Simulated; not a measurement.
# Nudged elastic band run: AlH4

Input:

```yaml
crystal:
  periodic: [false, false, false]
  atoms:
    - { symbol: Al, position_ang: [0.0, 0.0, -0.326083] }
    - { symbol: H, position_ang: [0.0, 0.0, 1.259713] }
    - { symbol: H, position_ang: [1.373376, 0.0, -1.119001] }
    - { symbol: H, position_ang: [-1.373376, 0.0, -1.119001] }
    - { symbol: H, position_ang: [0.0, 0.0, 4.324372] }
magnetization:
  spin_polarized: true
  initial_magnetization: 1
basis:
  gaussian: { orbitals: def2-TZVP }
hamiltonian:
  xc: pbe0
  dispersion: d4
neb:
  order_check: false
  images: 5
  f_tol: 0.05
  max_iterations: 60
  final_atoms:
    - { symbol: Al, position_ang: [5.8e-06, 9.145e-05, -0.713104] }
    - { symbol: H, position_ang: [-1.148e-05, -1.04e-05, 3.02735] }
    - { symbol: H, position_ang: [1.37537531, -3.614e-05, -1.53438516] }
    - { symbol: H, position_ang: [-1.37537069, -3.614e-05, -1.53437284] }
    - { symbol: H, position_ang: [1.06e-06, -8.78e-06, 3.774512] }
  initial_path:
    images:
      - { positions_ang: [[0.0, 0.0, -0.326083], [0.0, 0.0, 1.259713], [1.373376, 0.0, -1.119001], [-1.373376, 0.0, -1.119001], [0.0, 0.0, 4.324372]] }
      - { positions_ang: [[0.0, 0.0, -0.21738867], [0.0, 0.0, 1.443142], [1.36591733, 0.0, -1.00600067], [-1.36591733, 0.0, -1.00600067], [0.0, 0.0, 3.806248]] }
      - { positions_ang: [[0.0, 0.0, -0.10869433], [0.0, 0.0, 1.626571], [1.35845867, 0.0, -0.89300033], [-1.35845867, 0.0, -0.89300033], [0.0, 0.0, 3.288124]] }
      - { positions_ang: [[0.0, 0.0, 0.0], [0.0, 0.0, 1.81], [1.351, 0.0, -0.78], [-1.351, 0.0, -0.78], [0.0, 0.0, 2.77]] }
      - { positions_ang: [[1.93e-06, 3.048e-05, -0.23770133], [-3.83e-06, -3.47e-06, 2.21578333], [1.3591251, -1.205e-05, -1.03146172], [-1.35912356, -1.205e-05, -1.03145761], [3.5e-07, -2.93e-06, 3.10483733]] }
      - { positions_ang: [[3.87e-06, 6.097e-05, -0.47540267], [-7.65e-06, -6.94e-06, 2.62156667], [1.3672502, -2.409e-05, -1.28292344], [-1.36724713, -2.409e-05, -1.28291523], [7.1e-07, -5.85e-06, 3.43967467]] }
      - { positions_ang: [[5.8e-06, 9.145e-05, -0.713104], [-1.148e-05, -1.04e-05, 3.02735], [1.37537531, -3.614e-05, -1.53438516], [-1.37537069, -3.614e-05, -1.53437284], [1.06e-06, -8.78e-06, 3.774512]] }
```

Command:

```bash
$ dft run input.yaml --threads 2 --pin off --max-ram 3072MiB --backend cpu --events-out ev --progress --plain --runs-dir out
```

Output, in part (warnings, iteration lines, the closing report on the highest movable image, with atoms numbered from 0):

```
NEB end point (image 0): max|allowed force component| = 1.138e-3 eV/Å (the criterion of neb.relax_end_points is 1.000e-2)
NEB end point (image 6): max|allowed force component| = 3.315e-3 eV/Å (the criterion of neb.relax_end_points is 1.000e-2)
NEB iter   1: max|band force component| = 2.642e0 eV/Å  barrier→ = 0.1288 eV  barrier← = 1.0463 eV  Δτ_max = 0.1923 Å  (192 SCF iters)
NEB iter   2: max|band force component| = 8.847e-1 eV/Å  barrier→ = 0.0548 eV  barrier← = 0.9723 eV  Δτ_max = 0.1848 Å  (129 SCF iters)
NEB iter   3: max|band force component| = 3.499e-1 eV/Å  barrier→ = 0.0481 eV  barrier← = 0.9655 eV  CI = image 2  Δτ_max = 0.0738 Å  (130 SCF iters)
NEB iter   4: max|band force component| = 1.591e-1 eV/Å  barrier→ = 0.0488 eV  barrier← = 0.9663 eV  CI = image 2  Δτ_max = 0.0242 Å  (127 SCF iters)
NEB iter   5: max|band force component| = 4.788e-2 eV/Å  barrier→ = 0.0489 eV  barrier← = 0.9663 eV  CI = image 2  Δτ_max = 0.0000 Å  (252 SCF iters)
Total energy: -6655.33412088 eV, -244.5790177948 hartree
Atom 0 at    -0.000795    -0.000041    -0.045111 Å, force     0.000655     0.000470    -0.007188 eV/Å
Atom 1 at    -0.003017     0.000183     1.574447 Å, force     0.001190    -0.000195     0.003844 eV/Å
Atom 2 at     1.378802    -0.000021    -0.827769 Å, force    -0.003037    -0.000150     0.002008 eV/Å
Atom 3 at    -1.378136    -0.000021    -0.831466 Å, force     0.001559    -0.000150     0.000622 eV/Å
Atom 4 at     0.003146    -0.000100     3.149899 Å, force    -0.000366     0.000025     0.000713 eV/Å
Dipole moment:    -0.000201    -0.000078    -0.119432 e Å
```

The run converged. A vibrational analysis at the climbing image gives one clearly imaginary mode, 462i cm⁻¹: a first-order saddle point.

Final band (atoms are numbered from 1 in the order of the input):

```csv
image,path coordinate (Å),energy (kcal/mol),Al1–H2 (Å),H2–H5 (Å)
0,0.00,0.0,1.59,3.06
1,0.66,0.2,1.59,2.33
2,1.31,1.1,1.62,1.58
3,1.88,-14.6,2.18,0.82
4,2.45,-19.6,2.71,0.75
5,3.02,-20.9,3.22,0.75
6,3.59,-21.2,3.74,0.75
```

Run time: 20 s on 2 threads of Arm Neoverse V2, on a shared host, peak memory 0.12 GiB.
